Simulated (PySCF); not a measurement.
Gas-phase reaction: 3 Al(CH3)2OH + 2 C4H2 ⇌ 3 Al + 3 CH3CO (acetyl) + 2 C4H8 (trans-2-butene)

Computed with PySCF and rigid-rotor harmonic-oscillator thermochemistry at 1 bar. † marks an energy on the PBE0/def2-TZVP geometry and frequencies; other levels use their own. MP2 freezes the core. 6-31G* has spherical d functions here. Open shells (unrestricted): Al (multiplicity 2, electronic degeneracy 6), CH3CO (acetyl) (multiplicity 2); the rest are closed-shell singlets. Spin-orbit splitting is ignored; it lowers the true energy and changes the entropy of Al. Methyl groups turn as free rotors in Al(CH3)2OH. Al(CH3)2OH: computed as isolated molecules; such fragments, hydroxides, amides, oligomers or adducts are transient or little studied in the gas. MP2 isn't extrapolated to the basis-set limit; its ΔH°(298 K) is 1051.0 kJ in def2-SVP and 1224.8 kJ in def2-TZVPP. The harmonic model lacks anharmonicity and excited electronic states, which grow with temperature; levels with a mode under 35 cm⁻¹ are left out. Internal rotation in CH3CO (acetyl), C4H8 (trans-2-butene) is treated as a harmonic vibration of one conformer, which makes the entropy rough.

| level | ΔE electronic, kJ | ΔH°(298 K), kJ | ΔS°(298 K), J/K | ΔG°(1400 K), kJ |
|---|---|---|---|---|
| BLYP/def2-TZVP† | 988 | 1034 | 354 | 595 |
| HF/6-31G* | 574 | 625 | 375 | 152 |
| HF/def2-TZVP† | 717 | 762 | 354 | 323 |
| M06-2X/def2-TZVP† | 1123 | 1169 | 354 | 730 |
| MP2/def2-SVP† | 1005 | 1051 | 354 | 612 |
| MP2/def2-TZVPP† | 1179 | 1225 | 354 | 786 |
| PBE0/def2-QZVP† | 974 | 1020 | 354 | 580 |
| r2SCAN/def2-TZVP† | 1045 | 1090 | 354 | 651 |
| ωB97M-V/def2-TZVP† | 1058 | 1104 | 354 | 664 |
ΔH° is lowest at HF/6-31G* and highest at MP2/def2-TZVPP†. No reference value is set beside these.
